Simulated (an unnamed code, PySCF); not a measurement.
Species: CH₄FSi, charge 0, multiplicity 2. It need not be the lowest isomer of its formula. 
Geometry from a B3LYP-D3(BJ)/def2-TZVP (unnamed code) optimisation:
```xyz
7

C      1.5314     0.3493     0.1484
Si    -0.3005     0.3165     0.1960
F     -0.8377    -0.9993    -0.5586
H      2.1371    -0.5331     0.3238
H      2.0945     1.2586    -0.0293
H     -0.8135     0.2375     1.5832
H     -0.8599     1.5032    -0.4853
```
Charge 0, spin multiplicity 2.


Property: enthalpy of formation at 298 K (from the atomisation energy, B3LYP-D3(BJ)/def2-TZVP harmonic zero-point and thermal terms from PySCF, and the atoms' enthalpies of formation in the G2/97 table, which holds older values for B and Si; no spin-orbit terms, and no core term in the frozen-core levels), in kcal/mol. Correlated levels leave the core frozen unless marked. Open shells are spin-unrestricted. No spin-orbit coupling. Non-relativistic. The coupled-cluster limit lacks core correlation, which all-electron functionals hold. Basis-set limits of correlation are two-point, X^-3; Hartree-Fock from the larger set.

```tsv
level	program	enthalpy of formation at 298 K (kcal/mol)
SVWN5/def2-TZVPD	unnamed code	-119.4
```

Question: Estimate the value at CCSD(T)/CBS(cc-pV(T+d)Z,cc-pV(Q+d)Z) as computed with the unnamed code.

Answer: -54.9 kcal/mol, so SVWN5/def2-TZVPD differs from it by -64.5 kcal/mol.
